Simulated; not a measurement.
A nudged elastic band was laid between two geometries of AlF$_{2}$H (4 atoms, charge 0, multiplicity 1).

Computed with RKS PBE-D4/def2-SVP.

- movable images: 7
- climbing image: yes
- spring: 5.0 eV/Å²
- optimiser: quadratic models (default)
- start path: through a guess of the saddle point
- force threshold: 0.05 eV/Å
- iteration limit: 60
- end points: relaxed

First end point:

```xyz
4
Properties=species:S:1:pos:R:3
Al 0.374 0.000 0.255
H 0.318 0.000 1.829
F 1.832 0.000 -0.559
F -1.024 0.000 -0.659
```

Last end point:

```xyz
4
Properties=species:S:1:pos:R:3
Al -0.836 -0.001 0.433
H 1.673 0.000 1.314
F 1.552 0.000 0.379
F -0.890 0.000 -1.261
```

Task: What changes between the two ends?

Result: Bonds broken: Al1–H2. Bonds formed: H2–F3. AlF2H becomes AlF + FH.

Task: What energy profile does the band end with?

Result: The run converged. The highest image is number 5 of 0 to 8, 2.74 eV above the first end and 0.57 eV above the last; the last end lies 2.18 eV above the first. A vibrational analysis at the climbing image gives one clearly imaginary mode, 1085i cm⁻¹: a first-order saddle point. The orbitals stay closed-shell, which can raise the energy where a bond breaks towards radicals; this wasn't checked here.

```csv
image,path coordinate (Å),energy (eV),Al1–H2 (Å),H2–F3 (Å)
0,0.00,0.00,1.57,2.83
1,0.30,0.16,1.57,2.56
2,0.60,0.63,1.58,2.25
3,0.91,1.40,1.59,1.92
4,1.21,2.28,1.63,1.59
5,1.51,2.74,1.73,1.26
6,1.80,2.42,1.95,1.01
7,2.09,2.21,2.31,0.95
8,2.38,2.18,2.66,0.94
```

Task: What is the geometry of the highest image?

Result: 
```xyz
4
Properties=species:S:1:pos:R:3:forces:R:3
Al -0.250 0.000 0.422 -0.01 0.00 -0.03
H 1.218 0.000 1.338 -0.02 0.00 0.00
F 1.614 0.000 0.146 0.01 0.00 -0.01
F -1.082 0.000 -1.039 0.02 0.00 0.04
```

Task: What are the harmonic wavenumbers there?

Result: 1085i, 190, 299, 597, 816, 1629 cm⁻¹.

Run time: 25 s on 1 thread of Intel(R) Xeon(R) 6975P-C (Granite Rapids), on a shared host, peak memory 0.11 GiB.
